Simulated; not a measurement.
Two structures of CH₅FN₂O, closed shell, reached by relaxing down either side of one saddle point (PBE0-D4/def2-TZVP). Energies are electronic, without zero-point energy. Basis: def2-TZVPP and def2-QZVPP; cores frozen in the correlated methods. Extrapolation: Hartree–Fock as exp(−7.88 √X), correlation as X^−2.97. First:

```json
{"atom": "H1", "x (Å)": "0.3211", "y (Å)": "-1.6018", "z (Å)": "0.2401"}
{"atom": "N2", "x (Å)": "0.0450", "y (Å)": "-1.0882", "z (Å)": "-0.5841"}
{"atom": "C3", "x (Å)": "-0.1477", "y (Å)": "0.2314", "z (Å)": "-0.4470"}
{"atom": "O4", "x (Å)": "-0.6303", "y (Å)": "0.7847", "z (Å)": "-1.5749"}
{"atom": "N5", "x (Å)": "0.1286", "y (Å)": "0.8425", "z (Å)": "0.6453"}
{"atom": "H6", "x (Å)": "0.5793", "y (Å)": "-0.1666", "z (Å)": "1.7292"}
{"atom": "F7", "x (Å)": "0.8090", "y (Å)": "-1.0098", "z (Å)": "2.1825"}
{"atom": "H8", "x (Å)": "-0.3273", "y (Å)": "-1.5605", "z (Å)": "-1.3851"}
{"atom": "H9", "x (Å)": "-0.7633", "y (Å)": "1.7268", "z (Å)": "-1.4370"}
{"atom": "H10", "x (Å)": "-0.0144", "y (Å)": "1.8415", "z (Å)": "0.6310"}
```

Second:

```
10
angstrom
H 0.5282 -1.5907 0.8488
N 0.0122 -1.0871 -0.5148
C -0.1822 0.1703 -0.4882
O -0.5343 0.8580 -1.5885
N -0.0775 0.8924 0.6620
H 0.2643 0.3454 1.4459
F 0.8165 -1.5970 1.7920
H -0.2218 -1.5057 -1.4048
H -0.9271 1.7008 -1.3368
H 0.3218 1.8136 0.5846
```

Problem. Which bonds change from the first to the second?

Solution. CH₄N₂O ([NH][C]([NH2])[OH]) + HF → CH₄N₂O ([NH][C]([NH2])[OH]) + HF; bonds formed: H1–F7, N5–H6; bonds broken: H1–N2, H6–F7.

Problem. Give the saddle point's structure and its height above each. (Judge from chemistry; the value comes from the calculation.)

Solution. By the calculation: 0.415 eV above the first and 0.367 eV above the second (CCSD(T) at an estimated basis limit (MP2 extrapolated from triple and quadruple zeta, plus CCSD(T) − MP2 in triple zeta)).
H1  (0.387, -1.467, 0.508)
N2  (0.013, -1.110, -0.482)
C3  (-0.169, 0.180, -0.443)
O4  (-0.568, 0.797, -1.554)
N5  (0.036, 0.813, 0.694)
H6  (0.417, 0.098, 1.441)
F7  (0.764, -1.218, 1.798)
H8  (-0.228, -1.618, -1.313)
H9  (-0.789, 1.715, -1.368)
H10  (0.137, 1.812, 0.718)
(Å)

T1 diagnostic: at most 0.014.

Labels in which every atom is bracketed show which atoms are joined, not bond orders.

For scale, one of the runs: CCSD(T)/def2-TZVPP, 225 basis functions (an equivalent command: `dft run in.yaml --threads 4`). The run took 97 s on 4 CPU threads (shared host), with 4.1 GiB of host memory at its peak.
